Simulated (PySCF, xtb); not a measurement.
Protons, H atoms and electrons added to or taken from C1CCO1. Isolated molecules, 0 K electronic values unless said otherwise. Strings in code marks are SMILES.

Quantity: bond dissociation enthalpy (X–H) at 298 K, in kcal/mol. Enthalpy corrections at 298 K come from GFN2-xTB frequencies (xtb).

Level: PBE-D3(BJ)/def2-TZVP // B3LYP-D3(BJ)/def2-TZVP (PySCF).

```csv
species,E (Ha),H(298 K) − E (Ha)
`C1COC1`,-192.94400,0.08993
`O1C[CH]C1`,-192.27855,0.07466
H atom,-0.49964,0.00236
```

Problem. Work out the bond dissociation enthalpy (X–H) at 298 K.

Solution. H = E + (H − E) for each species, with 5/2 RT for the lone particle. The enthalpy of the separated products less that of the bound species is 0.15291 Ha, or 96.0 kcal/mol.
